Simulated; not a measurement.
Input:

Input:
```yaml
crystal:
  periodic: [false, false, false]
  atoms:
    - {symbol: O, position_ang: [-0.05117546, -0.67486208, 0.06446332]}
    - {symbol: C, position_ang: [-0.05186219, 0.73273127, -0.05333120]}
    - {symbol: C, position_ang: [1.23320650, -1.23465570, -0.08783251]}
    - {symbol: C, position_ang: [-1.42262244, 1.25169041, 0.11578068]}
    - {symbol: H, position_ang: [0.63090510, 1.17413774, 0.69742462]}
    - {symbol: H, position_ang: [0.36208951, 1.02894886, -1.03595233]}
    - {symbol: H, position_ang: [1.13196902, -2.31348355, 0.01823099]}
    - {symbol: H, position_ang: [1.65500725, -1.01008752, -1.07644605]}
    - {symbol: H, position_ang: [1.92706464, -0.86314772, 0.67783462]}
    - {symbol: H, position_ang: [-2.23922558, 0.57026099, 0.29949816]}
    - {symbol: H, position_ang: [-1.61073750, 2.31367199, 0.05600161]}
basis:
  gaussian:
    orbitals: def2-TZVP
hamiltonian:
  xc: b3lyp
  dispersion: d3bj
magnetization: {spin_polarized: true, initial_magnetization: 1}
phonons: {temperatures: {t_min: 298.15, t_max: 298.15, t_step: 100}}
```

Predict the final energy.

-193.76361 Eh (B3LYP-D3(BJ)/def2-TZVP). The basis has 166 functions. The molecule is the 2-methoxyethyl radical (•CH₂CH₂OCH₃, doublet). This Cs geometry is a first-order saddle point, not a minimum: it has one imaginary frequency, 64i cm⁻¹.
